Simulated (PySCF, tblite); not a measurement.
# C5H11F: bond homolysis

What do calculations give for the bond homolysis of C5H11F (`CC[C@@H](C)CF`)?

Computed with tblite 0.8.0 and PySCF 2.14.0 and routines of our own; the level stands in each step. Atoms count from 0.

### 1 The system as given

17 atoms, charge 0, multiplicity 1; geometry from: start built from the parent or by distance geometry.

### 2 Geometry optimisation with GFN2-xTB

What the job is given:

```
{"job": {"kind": "relax", "xc": "GFN2-xTB", "basis": "xTB"}, "charge": 0, "multiplicity": 1}
C      2.037600    -0.061900     0.441400
C      0.763800    -0.689500    -0.167900
C     -0.516200    -0.002800     0.265500
C     -0.603200     1.460300    -0.264200
C     -1.738800    -0.786800    -0.249700
F     -1.738000    -2.029600     0.278300
H      2.189700     0.951600     0.029500
H      1.958000     0.027100     1.541200
H      2.911900    -0.666500     0.207000
H      0.857100    -0.721200    -1.232500
H      0.734100    -1.747100     0.180500
H     -0.597800     0.006700     1.358100
H     -1.574800     1.904200     0.027300
H      0.186800     2.062500     0.201200
H     -0.490500     1.507200    -1.331100
H     -1.716200    -0.890600    -1.328700
H     -2.677700    -0.299500     0.024400
```

Launch:

```console
OMP_NUM_THREADS=1 python redox_run.py task.json out
```

This one command runs all jobs of the session in turn.

What it wrote:

```text
step      E/eV     max force
  0    -572.83441    1.710
  1    -572.90894    0.283
  2    -572.91547    0.186
  3    -572.91968    0.102
  4    -572.92131    0.088
  5    -572.92294    0.084
  6    -572.92361    0.059
  7    -572.92415    0.049
  8    -572.92450    0.042
  9    -572.92479    0.039
 10    -572.92501    0.040
 11    -572.92521    0.035
 12    -572.92537    0.030
 13    -572.92550    0.034
 14    -572.92562    0.035
 15    -572.92574    0.026
 16    -572.92584    0.026
 17    -572.92590    0.019
 18    -572.92593    0.015
 19    -572.92595    0.014
 20    -572.92598    0.014
 21    -572.92601    0.015
 22    -572.92603    0.013
 23    -572.92607    0.014
 24    -572.92611    0.016
 25    -572.92615    0.017
 26    -572.92620    0.018
 27    -572.92626    0.017
 28    -572.92632    0.022
 29    -572.92640    0.021
 30    -572.92649    0.024
 31    -572.92657    0.020
 32    -572.92664    0.020
 33    -572.92671    0.022
 34    -572.92679    0.025
 35    -572.92687    0.024
 36    -572.92695    0.020
 37    -572.92704    0.024
 38    -572.92713    0.027
 39    -572.92722    0.024
 40    -572.92729    0.019
 41    -572.92733    0.018
 42    -572.92737    0.017
 43    -572.92743    0.021
 44    -572.92747    0.018
 45    -572.92751    0.013
 46    -572.92753    0.012
 47    -572.92755    0.013
 48    -572.92757    0.015
 49    -572.92758    0.010
```

Step by step: (not every step is listed)

| step | energy from step 0 (eV) | largest force (eV/Å) |
| --- | --- | --- |
| 0 | 0.0000 | 1.7100 |
| 1 | -0.0745 | 0.2830 |
| 2 | -0.0811 | 0.1858 |
| 3 | -0.0853 | 0.1023 |
| 4 | -0.0869 | 0.0883 |
| 5 | -0.0885 | 0.0842 |
| 6 | -0.0892 | 0.0594 |
| 7 | -0.0897 | 0.0489 |
| 8 | -0.0901 | 0.0420 |
| 11 | -0.0908 | 0.0346 |
| 14 | -0.0912 | 0.0350 |
| 17 | -0.0915 | 0.0191 |
| 20 | -0.0916 | 0.0145 |
| 23 | -0.0917 | 0.0142 |
| 26 | -0.0918 | 0.0184 |
| 29 | -0.0920 | 0.0212 |
| 32 | -0.0922 | 0.0198 |
| 35 | -0.0925 | 0.0245 |
| 38 | -0.0927 | 0.0272 |
| 41 | -0.0929 | 0.0178 |
| 44 | -0.0931 | 0.0181 |
| 45 | -0.0931 | 0.0132 |
| 46 | -0.0931 | 0.0117 |
| 47 | -0.0931 | 0.0127 |
| 48 | -0.0932 | 0.0153 |
| 49 | -0.0932 | 0.0100 |

Close pairs (by a distance rule), those that changed most:

| bond | before (Å) | after (Å) | change (Å) |
| --- | --- | --- | --- |
| C2–C3 | 1.558 | 1.526 | -0.032 |
| C4–F5 | 1.350 | 1.375 | +0.025 |
| C1–H9 | 1.069 | 1.093 | +0.024 |
| C1–H10 | 1.114 | 1.092 | -0.022 |
| C0–C1 | 1.545 | 1.524 | -0.022 |
| C3–H12 | 1.107 | 1.088 | -0.019 |
| C0–H7 | 1.106 | 1.088 | -0.018 |
| C0–H6 | 1.105 | 1.087 | -0.018 |

The next job starts from the end point, and lists it.

### 3 Infrared spectrum with GFN2-xTB

What the job is given:

```
{"job": {"kind": "ir", "xc": "GFN2-xTB", "basis": "xTB"}, "charge": 0, "multiplicity": 1}
C      2.026105    -0.073033     0.461487
C      0.780566    -0.673331    -0.178640
C     -0.515561     0.019477     0.257533
C     -0.615307     1.450640    -0.262712
C     -1.720560    -0.778992    -0.236099
F     -1.765314    -2.015257     0.364244
H      2.194401     0.944271     0.117748
H      1.930164    -0.060094     1.544954
H      2.900934    -0.664892     0.203681
H      0.866746    -0.619717    -1.266922
H      0.712903    -1.727163     0.099851
H     -0.553562     0.031709     1.352433
H     -1.566358     1.895588     0.021874
H      0.180110     2.063438     0.150512
H     -0.538374     1.467577    -1.347978
H     -1.668558    -0.956883    -1.315464
H     -2.662330    -0.279277     0.013679
```

What it wrote:

```text
mode    cm-1     km/mol
  1      74.4      0.56
  2     105.6      5.36
  3     191.6      0.29
  4     207.1      2.07
  5     242.8      1.43
  6     286.5      0.81
  7     374.6      1.55
  8     448.1      0.53
  9     493.6      6.96
 10     809.7      8.34
 11     845.6      1.85
 12     927.0      5.65
 13     957.6      2.47
 14     992.8      5.37
 15    1029.4     24.40
 16    1049.4     64.88
 17    1093.7      0.22
 18    1145.8      3.44
 19    1158.3      2.21
 20    1179.1      0.64
 21    1223.5      2.87
 22    1265.7      1.79
 23    1285.9      5.70
 24    1318.8      5.02
 25    1347.2      2.91
 26    1365.1      0.14
 27    1413.9      3.88
 28    1416.9      1.22
 29    1451.4      0.16
 30    1486.6      0.32
 31    1498.3      1.75
 32    1500.1      4.90
 33    1505.2      4.02
 34    1514.7      1.06
 35    2934.2      4.36
 36    2943.2     38.66
 37    2948.0     43.99
 38    2968.5     58.12
 39    2987.5     22.12
 40    3030.0     29.52
 41    3033.8     31.71
 42    3034.7     68.94
 43    3038.3     44.38
 44    3045.7     26.27
 45    3059.1     30.41
ZPE 396.138  H(298)-E 418.992  G(298)-E 313.455 kJ/mol  S 353.98 J/(mol K)
```

The strongest bands and the atoms that carry them (share of the mass-weighted mode):

| cm⁻¹ | km/mol | atoms |
| --- | --- | --- |
| 1049 | 64.9 | C4 44 %, F5 27 % |
| 2943 | 38.7 | H16 61 %, H11 29 % |
| 2948 | 44.0 | H15 55 %, H11 19 %, H16 19 % |
| 2968 | 58.1 | H9 79 % |
| 3034 | 31.7 | H12 52 %, H7 23 %, H14 17 % |
| 3035 | 68.9 | H7 59 %, H14 18 % |
| 3038 | 44.4 | H8 49 %, H6 38 % |
| 3059 | 30.4 | H13 88 % |

### 4 Single point (C5H11F): M06-2X/def2-TZVP

Geometry: GFN2-xTB.

The job, as its differences from that of step 3:

```diff
@@ -1,2 +1,2 @@
-{"job": {"kind": "ir", "xc": "GFN2-xTB", "basis": "xTB"}, "charge": 0, "multiplicity": 1}
+{"job": {"kind": "sp", "xc": "M06-2X", "basis": "def2-TZVP", "grid": 3}, "charge": 0, "multiplicity": 1}
 C      2.026105    -0.073033     0.461487
```

What it wrote:

```text
coarse grid: 58392 points
cycle   1  E = -296.9246156939  dE =  6.745e-01  |g| = 5.047e-01  |ddm| = 2.734e+00
cycle   2  E = -296.9305147837  dE = -5.899e-03  |g| = 5.392e-01  |ddm| = 7.380e-01
cycle   3  E = -296.9758286947  dE = -4.531e-02  |g| = 5.081e-02  |ddm| = 3.857e-01
cycle   4  E = -296.9761700095  dE = -3.413e-04  |g| = 2.518e-02  |ddm| = 4.668e-02
cycle   5  E = -296.9763076273  dE = -1.376e-04  |g| = 5.130e-03  |ddm| = 2.291e-02
cycle   6  E = -296.9763135988  dE = -5.972e-06  |g| = 1.006e-03  |ddm| = 4.794e-03
final grid: 192744 points
cycle   7  E = -296.9775031612  dE = -8.110e-06  |g| = 1.456e-03  |ddm| = 1.589e-02
cycle   8  E = -296.9775033837  dE = -2.225e-07  |g| = 1.233e-03  |ddm| = 2.065e-03
cycle   9  E = -296.9775036228  dE = -2.391e-07  |g| = 1.901e-04  |ddm| = 9.854e-04
cycle  10  E = -296.9775036289  dE = -6.089e-09  |g| = 1.026e-04  |ddm| = 2.055e-04
cycle  11  E = -296.9775036311  dE = -2.198e-09  |g| = 1.557e-05  |ddm| = 1.013e-04
converged SCF energy = -296.9775036311
```

Wall time 26 s (1 thread of Arm Neoverse V2, shared host); peak memory 0.97 GiB.

### 5 Geometry optimisation with GFN2-xTB

This step treats C₅H₁₀F radical, labelled `[CH2]C[C@@H](C)CF` (the label fixes atoms and charge, not where charge and spin sit).

What the job is given:

```
{"job": {"kind": "relax", "xc": "GFN2-xTB", "basis": "xTB"}, "charge": 0, "multiplicity": 2}
C      2.042300    -0.079200     0.456200
C      0.769800    -0.664700    -0.201700
C     -0.498100     0.011900     0.260700
C     -0.617800     1.465300    -0.283300
C     -1.723800    -0.782800    -0.224800
F     -1.776300    -2.017000     0.355500
H      1.930600    -0.054300     1.533900
H      2.912400    -0.655900     0.208700
H      0.875800    -0.626600    -1.268200
H      0.703500    -1.729800     0.105200
H     -0.560500     0.027700     1.345600
H     -1.574800     1.888900     0.021700
H      0.168900     2.065800     0.167100
H     -0.531000     1.465700    -1.356900
H     -1.676000    -0.940000    -1.315000
H     -2.668700    -0.277400     0.034700
```

What it wrote:

```text
step      E/eV     max force
  0    -556.25792    2.545
  1    -556.40137    1.477
  2    -556.45626    0.876
  3    -556.49952    0.639
  4    -556.52491    0.475
  5    -556.53581    0.502
  6    -556.54852    0.427
  7    -556.56062    0.296
  8    -556.56911    0.248
  9    -556.57455    0.155
 10    -556.57794    0.210
 11    -556.57989    0.141
 12    -556.58102    0.078
 13    -556.58191    0.087
 14    -556.58289    0.133
 15    -556.58396    0.119
 16    -556.58504    0.079
 17    -556.58619    0.095
 18    -556.58761    0.149
 19    -556.58930    0.170
 20    -556.59098    0.111
 21    -556.59246    0.087
 22    -556.59370    0.085
 23    -556.59459    0.108
 24    -556.59512    0.065
 25    -556.59542    0.052
 26    -556.59568    0.048
 27    -556.59600    0.069
 28    -556.59637    0.064
 29    -556.59675    0.050
 30    -556.59715    0.058
 31    -556.59761    0.075
 32    -556.59809    0.084
 33    -556.59848    0.049
 34    -556.59878    0.041
 35    -556.59906    0.049
 36    -556.59935    0.072
 37    -556.59961    0.057
 38    -556.59979    0.043
 39    -556.59993    0.046
 40    -556.60012    0.052
 41    -556.60039    0.070
 42    -556.60070    0.058
 43    -556.60096    0.049
 44    -556.60117    0.044
 45    -556.60138    0.054
 46    -556.60160    0.050
 47    -556.60179    0.032
 48    -556.60193    0.025
 49    -556.60205    0.038
 50    -556.60218    0.042
 51    -556.60227    0.023
 52    -556.60233    0.022
 53    -556.60238    0.024
 54    -556.60245    0.031
 55    -556.60252    0.031
 56    -556.60259    0.016
 57    -556.60263    0.020
 58    -556.60266    0.019
 59    -556.60270    0.016
 60    -556.60272    0.009
```

Step by step: (not every step is listed)

| step | energy from step 0 (eV) | largest force (eV/Å) |
| --- | --- | --- |
| 0 | 0.0000 | 2.5454 |
| 1 | -0.1435 | 1.4770 |
| 2 | -0.1983 | 0.8758 |
| 3 | -0.2416 | 0.6393 |
| 4 | -0.2670 | 0.4751 |
| 5 | -0.2779 | 0.5024 |
| 6 | -0.2906 | 0.4268 |
| 7 | -0.3027 | 0.2963 |
| 8 | -0.3112 | 0.2477 |
| 12 | -0.3231 | 0.0782 |
| 16 | -0.3271 | 0.0794 |
| 20 | -0.3331 | 0.1106 |
| 24 | -0.3372 | 0.0650 |
| 28 | -0.3384 | 0.0642 |
| 32 | -0.3402 | 0.0836 |
| 36 | -0.3414 | 0.0720 |
| 40 | -0.3422 | 0.0523 |
| 44 | -0.3433 | 0.0435 |
| 48 | -0.3440 | 0.0247 |
| 52 | -0.3444 | 0.0217 |
| 55 | -0.3446 | 0.0308 |
| 56 | -0.3447 | 0.0165 |
| 57 | -0.3447 | 0.0203 |
| 58 | -0.3447 | 0.0193 |
| 59 | -0.3448 | 0.0157 |
| 60 | -0.3448 | 0.0095 |

Distances of close pairs at the start and the end, largest changes first:

| bond | before (Å) | after (Å) | change (Å) |
| --- | --- | --- | --- |
| C0–C1 | 1.548 | 1.471 | -0.076 |
| C2–C3 | 1.556 | 1.525 | -0.031 |
| C1–C2 | 1.510 | 1.537 | +0.027 |
| C1–H8 | 1.072 | 1.095 | +0.022 |
| C2–C4 | 1.539 | 1.526 | -0.014 |
| C0–H6 | 1.084 | 1.073 | -0.011 |
| C3–H13 | 1.077 | 1.088 | +0.011 |
| C4–F5 | 1.365 | 1.375 | +0.011 |

The next job starts from the end point, and lists it.

### 6 Harmonic vibrations with GFN2-xTB

What the job is given:

```
{"job": {"kind": "ir", "xc": "GFN2-xTB", "basis": "xTB"}, "charge": 0, "multiplicity": 2}
C      1.955026    -0.196030     0.521291
C      0.760264    -0.745933    -0.138436
C     -0.535345    -0.030045     0.273985
C     -0.546993     1.407868    -0.234904
C     -1.752521    -0.774177    -0.266443
F     -1.839667    -2.032414     0.282144
H      1.898124     0.175599     1.525813
H      2.919698    -0.286401     0.063422
H      0.877018    -0.704122    -1.226194
H      0.644222    -1.811978     0.120720
H     -0.596110    -0.029275     1.367122
H     -1.415293     1.945615     0.138544
H      0.352263     1.920839     0.095887
H     -0.571198     1.424512    -1.322574
H     -1.690588    -0.909423    -1.351770
H     -2.682494    -0.256958    -0.008996
```

What it wrote:

```text
mode    cm-1     km/mol
  1      99.9      1.83
  2     104.8      4.38
  3     119.9      2.44
  4     202.1      1.00
  5     232.5      2.31
  6     254.7      0.45
  7     366.2      1.39
  8     439.9      7.55
  9     459.3     40.11
 10     501.3      7.73
 11     821.8      1.86
 12     849.2      2.35
 13     924.9      5.41
 14     950.3      2.31
 15     979.3      6.46
 16    1043.0     80.86
 17    1091.1      2.85
 18    1135.5      2.24
 19    1149.1      2.65
 20    1161.0      0.90
 21    1189.5      3.58
 22    1221.6      9.91
 23    1281.1      4.35
 24    1295.2      4.04
 25    1341.7      3.35
 26    1348.8      1.96
 27    1403.6      1.77
 28    1409.1      4.83
 29    1443.2      4.95
 30    1452.2      0.08
 31    1493.9      4.08
 32    1499.4      2.55
 33    2813.9     16.56
 34    2935.3     10.26
 35    2940.5      9.37
 36    2947.8     36.40
 37    2954.1     83.60
 38    3031.5     44.48
 39    3037.2     35.36
 40    3047.0     15.44
 41    3137.0     23.03
 42    3179.2     39.47
ZPE 354.625  H(298)-E 378.466  G(298)-E 269.369 kJ/mol  S 365.91 J/(mol K)
```

The strongest bands and the atoms that carry them (share of the mass-weighted mode):

| cm⁻¹ | km/mol | atoms |
| --- | --- | --- |
| 459 | 40.1 | H6 31 %, H7 22 %, C0 17 % |
| 1043 | 80.9 | C4 49 %, F5 32 % |
| 2948 | 36.4 | H15 81 %, H14 12 % |
| 2954 | 83.6 | H10 65 %, H14 15 %, H8 12 % |
| 3032 | 44.5 | H13 82 % |
| 3037 | 35.4 | H11 83 % |
| 3137 | 23.0 | H6 59 %, H7 37 % |
| 3179 | 39.5 | H7 56 %, H6 34 %, C0 10 % |

### 7 Single point (C₅H₁₀F radical, [CH2]C[C@@H](C)CF): M06-2X/def2-TZVP

Geometry: GFN2-xTB.

The job, as its differences from that of step 6:

```diff
@@ -1,2 +1,2 @@
-{"job": {"kind": "ir", "xc": "GFN2-xTB", "basis": "xTB"}, "charge": 0, "multiplicity": 2}
+{"job": {"kind": "sp", "xc": "M06-2X", "basis": "def2-TZVP", "grid": 3}, "charge": 0, "multiplicity": 2}
 C      1.955026    -0.196030     0.521291
```

What it wrote:

```text
coarse grid: 55920 points
cycle   1  E = -296.2552392933  dE =  6.987e-01  |g| = 3.464e-01  |ddm| = 1.934e+00
cycle   2  E = -296.2646476855  dE = -9.408e-03  |g| = 3.715e-01  |ddm| = 5.206e-01
cycle   3  E = -296.3064203629  dE = -4.177e-02  |g| = 3.785e-02  |ddm| = 2.594e-01
cycle   4  E = -296.3070631215  dE = -6.428e-04  |g| = 1.877e-02  |ddm| = 4.619e-02
cycle   5  E = -296.3072557569  dE = -1.926e-04  |g| = 5.866e-03  |ddm| = 2.024e-02
cycle   6  E = -296.3072842715  dE = -2.851e-05  |g| = 1.685e-03  |ddm| = 8.660e-03
cycle   7  E = -296.3072876644  dE = -3.393e-06  |g| = 7.264e-04  |ddm| = 3.791e-03
final grid: 182936 points
cycle   8  E = -296.3083420796  dE = -8.780e-06  |g| = 1.589e-03  |ddm| = 1.163e-02
cycle   9  E = -296.3083423055  dE = -2.259e-07  |g| = 1.516e-03  |ddm| = 2.142e-03
cycle  10  E = -296.3083431911  dE = -8.855e-07  |g| = 1.319e-04  |ddm| = 1.019e-03
cycle  11  E = -296.3083432016  dE = -1.055e-08  |g| = 9.024e-05  |ddm| = 2.602e-04
cycle  12  E = -296.3083432052  dE = -3.628e-09  |g| = 2.140e-05  |ddm| = 1.012e-04
converged SCF energy = -296.3083432052
```

It took 51 s on 1 thread of Arm Neoverse V2, shared host; peak memory 0.96 GiB.

### 8 Optimising the geometry with GFN2-xTB

This step treats C₅H₁₀F radical, labelled `[CH2][C@H](CC)CF` (the label fixes atoms and charge, not where charge and spin sit).

What the job is given:

```
{"job": {"kind": "relax", "xc": "GFN2-xTB", "basis": "xTB"}, "charge": 0, "multiplicity": 2}
C      2.042300    -0.079200     0.456200
C      0.769800    -0.664700    -0.201700
C     -0.498100     0.011900     0.260700
C     -0.617800     1.465300    -0.283300
C     -1.723800    -0.782800    -0.224800
F     -1.776300    -2.017000     0.355500
H      2.194800     0.950100     0.106700
H      1.941600    -0.051100     1.550000
H      2.909900    -0.671700     0.202500
H      0.857400    -0.622400    -1.261600
H      0.706000    -1.731100     0.093000
H     -0.562000     0.025000     1.352300
H      0.168900     2.065800     0.167100
H     -0.531000     1.465700    -1.356900
H     -1.676000    -0.940000    -1.315000
H     -2.668700    -0.277400     0.034700
```

What it wrote:

```text
step      E/eV     max force
  0    -556.18777    2.854
  1    -556.37614    1.691
  2    -556.44297    0.873
  3    -556.47822    0.699
  4    -556.50550    0.444
  5    -556.51514    0.227
  6    -556.52091    0.203
  7    -556.52757    0.240
  8    -556.53373    0.226
  9    -556.53990    0.189
 10    -556.54648    0.205
 11    -556.55336    0.239
 12    -556.55944    0.218
 13    -556.56377    0.185
 14    -556.56654    0.163
 15    -556.56886    0.131
 16    -556.57124    0.130
 17    -556.57320    0.097
 18    -556.57442    0.070
 19    -556.57508    0.059
 20    -556.57551    0.056
 21    -556.57586    0.046
 22    -556.57613    0.041
 23    -556.57634    0.035
 24    -556.57653    0.039
 25    -556.57675    0.041
 26    -556.57699    0.039
 27    -556.57722    0.044
 28    -556.57741    0.039
 29    -556.57756    0.033
 30    -556.57766    0.030
 31    -556.57774    0.023
 32    -556.57781    0.022
 33    -556.57787    0.019
 34    -556.57793    0.017
 35    -556.57797    0.015
 36    -556.57800    0.012
 37    -556.57802    0.011
 38    -556.57804    0.012
 39    -556.57805    0.013
 40    -556.57807    0.013
 41    -556.57808    0.008
```

Step by step: (not every step is listed)

| step | energy from step 0 (eV) | largest force (eV/Å) |
| --- | --- | --- |
| 0 | 0.0000 | 2.8543 |
| 1 | -0.1884 | 1.6906 |
| 2 | -0.2552 | 0.8727 |
| 3 | -0.2904 | 0.6995 |
| 4 | -0.3177 | 0.4439 |
| 5 | -0.3274 | 0.2268 |
| 6 | -0.3331 | 0.2034 |
| 7 | -0.3398 | 0.2404 |
| 8 | -0.3460 | 0.2262 |
| 10 | -0.3587 | 0.2049 |
| 12 | -0.3717 | 0.2182 |
| 14 | -0.3788 | 0.1631 |
| 16 | -0.3835 | 0.1302 |
| 18 | -0.3867 | 0.0696 |
| 20 | -0.3877 | 0.0561 |
| 22 | -0.3884 | 0.0409 |
| 24 | -0.3888 | 0.0386 |
| 26 | -0.3892 | 0.0394 |
| 28 | -0.3896 | 0.0395 |
| 30 | -0.3899 | 0.0296 |
| 32 | -0.3900 | 0.0218 |
| 34 | -0.3902 | 0.0174 |
| 36 | -0.3902 | 0.0122 |
| 37 | -0.3903 | 0.0108 |
| 38 | -0.3903 | 0.0115 |
| 39 | -0.3903 | 0.0128 |
| 40 | -0.3903 | 0.0126 |
| 41 | -0.3903 | 0.0083 |

Close pairs (by a distance rule), those that changed most:

| bond | before (Å) | after (Å) | change (Å) |
| --- | --- | --- | --- |
| C2–C3 | 1.556 | 1.471 | -0.085 |
| C1–C2 | 1.510 | 1.554 | +0.044 |
| C1–H9 | 1.064 | 1.092 | +0.027 |
| C0–C1 | 1.548 | 1.521 | -0.026 |
| C1–H10 | 1.108 | 1.091 | -0.017 |
| C3–H12 | 1.087 | 1.071 | -0.016 |
| C0–H7 | 1.099 | 1.088 | -0.011 |
| C0–H6 | 1.098 | 1.087 | -0.011 |

The end geometry stands in the next job.

### 9 Infrared spectrum with GFN2-xTB

What the job is given:

```
{"job": {"kind": "ir", "xc": "GFN2-xTB", "basis": "xTB"}, "charge": 0, "multiplicity": 2}
C      2.063442    -0.126488     0.458893
C      0.814172    -0.733598    -0.161150
C     -0.473493     0.040381     0.235934
C     -0.491751     1.400672    -0.324694
C     -1.694300    -0.745591    -0.256465
F     -1.751384    -1.982937     0.338557
H      2.213494     0.890070     0.103922
H      1.983192    -0.104908     1.543321
H      2.937585    -0.716020     0.192669
H      0.903413    -0.731522    -1.249307
H      0.701937    -1.766728     0.172236
H     -0.505615     0.081273     1.330242
H     -0.111133     2.232422     0.232408
H     -0.778976     1.555805    -1.346736
H     -1.648648    -0.915953    -1.336852
H     -2.624768    -0.230516     0.002508
```

What it wrote:

```text
mode    cm-1     km/mol
  1      78.3      0.71
  2     102.3      1.52
  3     108.2      5.27
  4     205.2      2.89
  5     238.4      1.07
  6     258.7      1.52
  7     347.2     11.52
  8     436.9      0.79
  9     474.7     12.14
 10     522.6     38.28
 11     808.4      6.99
 12     831.7      4.33
 13     894.3      2.70
 14     968.2      2.91
 15    1036.4     24.32
 16    1043.1     58.97
 17    1070.7      6.44
 18    1093.3      1.32
 19    1125.1     10.16
 20    1158.2      3.17
 21    1214.9      2.89
 22    1247.1      1.73
 23    1275.4      2.87
 24    1288.3      2.52
 25    1325.6      8.23
 26    1342.2      3.19
 27    1401.5      0.79
 28    1412.0      1.94
 29    1448.0      0.31
 30    1479.9      0.26
 31    1498.9      3.46
 32    1503.6      1.83
 33    2931.2      6.73
 34    2946.6     42.13
 35    2951.8     36.37
 36    2978.9     40.19
 37    2988.4     21.88
 38    3035.4     47.04
 39    3037.8     37.40
 40    3043.6     25.10
 41    3137.8     20.87
 42    3184.4     28.97
ZPE 355.741  H(298)-E 379.724  G(298)-E 270.330 kJ/mol  S 366.91 J/(mol K)
```

Which atoms move in the most intense modes:

| cm⁻¹ | km/mol | atoms |
| --- | --- | --- |
| 523 | 38.3 | C3 30 %, H13 18 %, H12 14 % |
| 1043 | 59.0 | C4 39 %, F5 26 % |
| 2947 | 42.1 | H15 48 %, H14 32 %, H11 10 % |
| 2952 | 36.4 | H14 49 %, H15 44 % |
| 2979 | 40.2 | H9 66 %, H10 22 % |
| 3035 | 47.0 | H7 60 %, H8 30 % |
| 3038 | 37.4 | H8 45 %, H6 24 %, H7 22 % |
| 3184 | 29.0 | H12 64 %, H13 25 %, C3 10 % |

(Continued in part 2 of 4.)
